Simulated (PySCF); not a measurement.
An unknown is described by computed data only.

Formula: C3H6ClF.

- Dipole: 2.47 D [B97-2/pcSseg-2]
- Rotational structure: rotational constants A, B, C: 4.876, 3.163, 3.056 GHz [PBE0-D3(BJ)/def2-TZVP]
- 13C NMR: chemical shifts (computed TMS as zero) by class: 122.8 (1 C), 34.3 (2 C) ppm [GIAO B97-2/pcSseg-2]
- 1H NMR: chemical shifts (computed TMS as zero) by class: 1.80 (6 H) ppm [GIAO B97-2/pcSseg-2]
- NMR, other nuclei: isotropic shieldings of nuclei other than C and H, by class: 283 (1 F), 630 (1 Cl) ppm [GIAO B97-2/pcSseg-2]

The electronic properties come from PySCF, for the isolated species, density fitting. Levels stand in brackets. Geometry: PBE0-D3(BJ)/def2-TZVP; no solvent, vibrations or thermal averaging. NMR values are class means; diastereotopic atoms form classes of their own.

Q: Propose a structure and show how it fits.

A: Numbering: `[CH3:1][C:2]([CH3:3])([F:4])[Cl:5]`. Its formula, C3H6ClF, gives 0 degrees of unsaturation, so no ring and no π bond. 3 carbons fall into 2 classes; from least to most shielded: sp3 C–F carbon [C2] (122.8 ppm), methyl carbon [C1/C3] (34.3 ppm, 2 C). All hydrogens form one class (1.80 ppm): methyl hydrogen. The other shieldings belong to: 283 ppm, alkyl fluorine [F4]; 630 ppm, chlorine on a fluorinated carbon [Cl5]. The optimised geometry has point group Cs and is an asymmetric top. Structure: `CC(C)(F)Cl` (2,2-chlorofluoropropane). The assignments are read from this structure; whether some other isomer fits the data as well wasn't checked.

Wall time of the runs with 11 atoms in the input: B97-2/pcSseg-2 NMR shielding, 16 s; PBE0-D3(BJ)/def2-TZVP geometry optimisation, 57 s. They ran on one thread of AMD EPYC 9R45. This isn't a like-for-like benchmark. The hosts were shared, so the times are rough.
